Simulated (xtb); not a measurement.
xtb input:

```bash
xtb mol.xyz --gfn 1 --sp --chrg 0 --uhf 2
```
mol.xyz:
```
4

N      0.00000000     0.00000000    -0.00000000
H     -0.66921757    -0.87421575     0.00485129
H     -0.42113606     1.01593440     0.05148382
H      1.09035363    -0.14171865    -0.05633511
```

Question: Which total energy does the run end on?

Answer: -4.50971 Eh (GFN1-xTB).
